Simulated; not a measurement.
Job for the program: R-wB97X-V/def2-TZVPPD on ethylamine (SMILES CCN). Files ending in .json are basis or fitting sets from the Basis Set Exchange.

Input:
```yaml
crystal:
  periodic: [false, false, false]
  atoms:
    - {symbol: C, position_ang: [1.24879992, 0.49067687, 0.01617415]}
    - {symbol: C, position_ang: [-0.25806237, 0.31018133, -0.05882393]}
    - {symbol: N, position_ang: [-0.69058415, -0.77892282, 0.83865741]}
    - {symbol: H, position_ang: [1.56612525, 1.31842611, -0.61915998]}
    - {symbol: H, position_ang: [1.55863554, 0.69694748, 1.04084890]}
    - {symbol: H, position_ang: [1.76829753, -0.40864242, -0.32500417]}
    - {symbol: H, position_ang: [-0.56765775, 0.12930557, -1.09428549]}
    - {symbol: H, position_ang: [-0.75852119, 1.22005284, 0.27710873]}
    - {symbol: H, position_ang: [-1.69413102, -0.91648854, 0.78882472]}
    - {symbol: H, position_ang: [-0.25400431, -1.65553009, 0.57155435]}
basis:
  gaussian:
    orbitals: def2-TZVPPD.json
hamiltonian:
  xc: {name: wB97X-V}
scf: {lower_state_search: off}
```

The head of its log:

```
WARN dft: RAYON_NUM_THREADS=1 ignored (pool sized by the plan → 1); use --threads N
Functional definition: wB97X-V
these checks for a lower state are left out or cut short: stability, starts, cluster_reference, orbital_swaps, neighbouring_geometries, increment
integrals: 0.13 GiB planned
940 factors; their error is unknown
integrals: 0.17 GiB planned
315 factors; integrals over basis functions are off by at most 1.4e-5 eV
mean field: 1.42 GiB planned
mean field evaluation 1: about -3673.9988 eV, gradient 4.7e1 eV
mean field evaluation 2: about -3675.4527 eV, gradient 4.0e1 eV
```

Predict the final total energy.

-135.1867 hartree.
